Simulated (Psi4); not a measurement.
# CAM-B3LYP/aug-cc-pVDZ run of SiH2F2 (SMILES F[SiH2]F)

What is the vertical electron affinity of SiH2F2 at CAM-B3LYP/aug-cc-pVDZ? 

The results are computed with Psi4 1.11.

## Step 1: The molecule

The species is SiH2F2 (5 atoms), meant as a singlet with charge 0. SMILES: `F[SiH2]F`. Geometry: relaxed at PBE0-D4/def2-TZVP.

Bond lengths: F1–Si2 1.586 Å, Si2–F3 1.586 Å, Si2–H4 1.474 Å, Si2–H5 1.474 Å. Angles: F1–Si2–F3 108.0°, F1–Si2–H4 108.5°, F1–Si2–H5 108.5°, F3–Si2–H4 108.5°, F3–Si2–H5 108.5°, H4–Si2–H5 114.6°.

## Step 2: A single-point energy at CAM-B3LYP/aug-cc-pVDZ

Input file f2h2si.inp:

```
memory 1.6 GB

molecule {
  0 1
  F     -1.079010     0.538200     0.980720
  Si    -0.005220    -0.000540    -0.054090
  F      1.247630    -0.520590     0.766910
  H     -0.590470    -1.138740    -0.786300
  H      0.427070     1.121680    -0.907250
  symmetry c1
}

set {
  puream               true
  e_convergence        1e-09
  d_convergence        1e-08
  scf_type             pk
  dft_radial_points    99
  dft_spherical_points 590
}

E, wfn = energy("cam-b3lyp/aug-cc-pVDZ", return_wfn=True)
oeprop(wfn, "MAYER_INDICES", "MULLIKEN_CHARGES", "WIBERG_LOWDIN_INDICES")
print_variables()
```

Command:

```console
psi4 -i f2h2si.inp -o f2h2si.out -n 1
```

f2h2si.out:

```text
[...]
  Running in c1 symmetry.
[...]
  Nuclear repulsion =  118.741930693433218
[...]
  Multiplicity = 1
[...]
  Nalpha       = 17
  Nbeta        = 17
[...]
    Number of basis functions: 91
[...]
   @RKS iter   1:  -490.38833287192426   -4.79225e-01   5.60942e-03 ADIIS/DIIS
[...]
   @RKS iter  10:  -490.47217516563080   -2.78533e-12   5.09535e-09 DIIS
[...]
    Orbital Energies [Eh]
    ---------------------
    Doubly Occupied:
       1A    -66.314346     2A    -24.794332     3A    -24.794329
       4A     -5.452238     5A     -3.814104     6A     -3.811754
       7A     -3.808680     8A     -1.305662     9A     -1.286185
      10A     -0.671316    11A     -0.583050    12A     -0.565623
      13A     -0.561008    14A     -0.520179    15A     -0.507481
      16A     -0.492847    17A     -0.417785
[...]
  @RKS Final Energy:  -490.47217516563080
   => Energetics <=
    Nuclear Repulsion Energy =            118.7419306934332184
    One-Electron Energy =                -916.9305433501780271
    Two-Electron Energy =                 339.7633528656569410
    DFT Exchange-Correlation Energy =     -32.0469153745429765
    Empirical Dispersion Energy =           0.0000000000000000
    VV10 Nonlocal Energy =                  0.0000000000000000
    Total Energy =                       -490.4721751656308015
[...]
 Multipole Moments:
 ------------------------------------------------------------------------------------
     Multipole            Electronic (a.u.)      Nuclear  (a.u.)        Total (a.u.)
 ------------------------------------------------------------------------------------
 L = 1.  Multiply by 2.5417464519 to convert [e a0] to [Debye]
 Dipole X            :          0.2510615           -0.3127915           -0.0617300
 Dipole Y            :          0.0262304           -0.0326621           -0.0064317
 Dipole Z            :          2.6022080           -3.2418887           -0.6396806
 Magnitude           :                                                    0.6426844
[...]
  Mulliken Charges: (a.u.)
   Center  Symbol    Alpha    Beta     Spin     Total
       1     F     4.79767  4.79767  0.00000 -0.59533
       2    SI     6.68701  6.68701  0.00000  0.62599
       3     F     4.79767  4.79767  0.00000 -0.59533
       4     H     0.35883  0.35883  0.00000  0.28234
       5     H     0.35883  0.35883  0.00000  0.28234
   Total alpha = 17.00000, Total beta = 17.00000, Total charge = -0.00000
  Mayer Bond Indices:
[...]
```

Run time: 11 s. Hardware: 1 thread of AMD EPYC 9R45 (Zen 5), shared host; peak memory 0.85 GiB.

## Step 3: The doublet anion: energy and forces at UCAM-B3LYP/aug-cc-pVDZ

Input file job.py:

```python
import psi4

psi4.set_memory('1600 MB')
psi4.set_num_threads(1)
psi4.set_output_file('psi4.out', False)

mol = psi4.geometry("""
-1 2
F
Si 1 1.585591
F 2 1.5856 1 107.97573
H 2 1.474499 1 108.51585 3 117.43526
H 2 1.474495 4 114.61632 1 -121.45526
symmetry c1
no_reorient
no_com
""")

psi4.set_options({
    'reference': 'uks',
    'puream': True,
    'e_convergence': 1e-09,
    'd_convergence': 1e-08,
    'scf_type': 'pk',
    'dft_radial_points': 99,
    'dft_spherical_points': 590,
    'maxiter': 100,
})

e_tot, wfn = psi4.gradient('cam-b3lyp/aug-cc-pVDZ', return_wfn=True)
print('gradient / Eh bohr^-1')
print(e_tot.np.round(6))
print(f'energy = {wfn.energy():.10f} Eh')
```

Command:

```console
python job.py
```

psi4.out:

```text
[...]
  Running in c1 symmetry.
[...]
  Nuclear repulsion =  118.741904054613244
[...]
  Multiplicity = 2
[...]
  Nalpha       = 18
  Nbeta        = 17
[...]
    Number of basis functions: 91
[...]
   @UKS iter   1:  -490.25961285442077   -3.50506e-01   6.48325e-03 ADIIS/DIIS
[...]
   @UKS iter  13:  -490.43550329205374   -4.37694e-12   5.38461e-09 DIIS
[...]
   @S^2 Observed:                7.503052858E-01
[...]
    Orbital Energies [Eh]
    ---------------------
    Alpha Occupied:
       1A    -66.146865     2A    -24.633972     3A    -24.633970
       4A     -5.284474     5A     -3.646107     6A     -3.644179
       7A     -3.641150     8A     -1.146650     9A     -1.127228
      10A     -0.510809    11A     -0.425336    12A     -0.405927
      13A     -0.401844    14A     -0.362103    15A     -0.349382
      16A     -0.332275    17A     -0.254042    18A      0.056540
    Alpha Virtual:
      19A      0.126679    20A      0.140513    21A      0.147622
      22A      0.179230    23A      0.209381    24A      0.229981
      25A      0.234571    26A      0.279398    27A      0.294210
[...]
  @UKS Final Energy:  -490.43550329205374
   => Energetics <=
    Nuclear Repulsion Energy =            118.7419040546132436
    One-Electron Energy =                -922.4072133525626214
    Two-Electron Energy =                 345.3311458543350909
    DFT Exchange-Correlation Energy =     -32.1013398484393946
    Empirical Dispersion Energy =           0.0000000000000000
    VV10 Nonlocal Energy =                  0.0000000000000000
    Total Energy =                       -490.4355032920537383
[...]
 Multipole Moments:
 ------------------------------------------------------------------------------------
     Multipole            Electronic (a.u.)      Nuclear  (a.u.)        Total (a.u.)
 ------------------------------------------------------------------------------------
 L = 1.  Multiply by 2.5417464519 to convert [e a0] to [Debye]
 Dipole X            :         -0.0000134            0.0000085           -0.0000049
 Dipole Y            :         -3.5482059            2.6346512           -0.9135547
 Dipole Z            :         -2.5789973            1.9150363           -0.6639611
 Magnitude           :                                                    1.1293478
[...]
  -Total Gradient:
     Atom            X                  Y                   Z
    ------   -----------------  -----------------  -----------------
       1        0.000000187015     0.010522412931     0.041740757379
       2       -0.000001682980    -0.051874281177    -0.037711839486
       3        0.000000184733     0.042944697490    -0.002871110254
       4       -0.003000893978    -0.000795770092    -0.000578447073
       5        0.003002206031    -0.000796246082    -0.000578790554
[...]
```

Standard output:

```text
gradient / Eh bohr^-1
[[ 0.0000e+00  1.0522e-02  4.1741e-02]
 [-2.0000e-06 -5.1874e-02 -3.7712e-02]
 [ 0.0000e+00  4.2945e-02 -2.8710e-03]
 [-3.0010e-03 -7.9600e-04 -5.7800e-04]
 [ 3.0020e-03 -7.9600e-04 -5.7900e-04]]
energy = -490.4355032921 Eh
```

It took 27 s on 1 thread of AMD EPYC 9R45 (Zen 5), shared host; peak memory 0.83 GiB.

## Step 4: Summary of results

At CAM-B3LYP/aug-cc-pVDZ:

| quantity | value |
| --- | --- |
| singlet SiH2F2: total energy | -490.47218 Eh |
| singlet SiH2F2: dipole moment | 1.63 D |
| singlet SiH2F2: HOMO energy | -11.37 eV |
| singlet SiH2F2: LUMO energy | 0.49 eV |
| singlet SiH2F2: HOMO–LUMO gap | 11.86 eV |
| doublet anion: total energy | -490.43550 Eh |
| doublet anion: HOMO energy (highest over α and β) | 1.54 eV |
| doublet anion: LUMO energy (lowest over α and β) | 3.40 eV |
| doublet anion: ⟨S²⟩ | 0.750 |
| doublet anion: largest force on an atom | 3.298 eV/Å |
| vertical electron affinity (to the doublet anion) | -0.998 eV |

In words: The anion lies 1.00 eV (23.0 kcal/mol) above the neutral: the electron isn't bound at this level, and such a value depends on the basis. The HOMO (doublet anion) lies at positive energy, 1.54 eV; only total energies tell whether the electron is bound.
